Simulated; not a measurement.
Input file for the program: R-wB97X-V/def2-TZVPPD on CH2O2 (SMILES O=CO) with ghost functions, monomers drawn apart or pushed together. Files ending in .json are basis or fitting sets from the Basis Set Exchange.

Input:
```yaml
crystal:
  periodic: [false, false, false]
  atoms:
    - {symbol: O, position_ang: [-0.07991239, -1.27537478, 4.45389286]}
    - {symbol: C, position_ang: [0.12892047, -0.26902660, 5.06902315]}
    - {symbol: O, position_ang: [0.32503851, 0.94292973, 4.52661982]}
    - {symbol: H, position_ang: [0.18890655, -0.19946247, 6.16265702]}
    - {symbol: H, position_ang: [0.26624794, 0.84901360, 3.56042343]}
basis:
  gaussian:
    orbitals: def2-TZVPPD.json
    ghost_atoms:
      - {symbol: H, position_ang: [0.01501223, 0.41293252, -0.44022360]}
      - {symbol: H, position_ang: [-0.07755115, -0.19628376, -0.01959170]}
hamiltonian:
  xc: {name: wB97X-V}
scf: {lower_state_search: off}
```

The head of its log:

```
WARN dft: RAYON_NUM_THREADS=1 ignored (pool sized by the plan → 1); use --threads N
Functional definition: wB97X-V
these checks for a lower state are left out or cut short: stability, starts, cluster_reference, orbital_swaps, neighbouring_geometries, increment
integrals: 0.08 GiB planned
764 factors; their error is unknown
integrals: 0.11 GiB planned
255 factors; integrals over basis functions are off by at most 3.3e-5 eV
mean field: 0.83 GiB planned
mean field evaluation 1: about -5160.1969 eV, gradient 5.1e1 eV
mean field evaluation 2: about -5159.2260 eV, gradient 5.8e1 eV
```

**Question.** What total energy does the run end on?

**Answer.** -189.7846 hartree.
